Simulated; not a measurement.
# Rock-salt SrO: smallest direct gap on the k points sampled by level of theory

No measured gap is used here.

```tsv
level (code)	value (eV)
LDA+SOC	3.21
BLYP	…
PBEsol+SOC	3.26
RPBE	3.52
r²SCAN+SOC	3.84
B3LYP (VWN-RPA form)	5.31
r²SCAN0	…
Hartree–Fock	12.96
G0W0@r²SCAN	…
```

Some entries are withheld; supply them.


- BLYP, value (eV): 3.54
- r²SCAN0, value (eV): 5.95
- G0W0@r²SCAN, value (eV): 5.68

At these levels the smallest gap is indirect and lower: LDA+SOC 3.14, BLYP 3.46, PBEsol+SOC 3.19, RPBE 3.44, r²SCAN+SOC 3.78, B3LYP (VWN-RPA form) 5.22, r²SCAN0 5.85, Hartree–Fock 12.86, G0W0@r²SCAN 5.55 eV. Computed values are for a static lattice. Spin–orbit coupling is included only where a level's name says +SOC; with heavier elements it mostly lowers gaps and can invert bands. The G0W0 value is extrapolated to the complete basis, which raises it by about 0.5 eV. Values are at the measured cell. Cutoffs and k meshes differ between the levels. The program's density-functional and Hartree–Fock values are scalar-relativistic unless marked +SOC, with PAW data made under PBE.
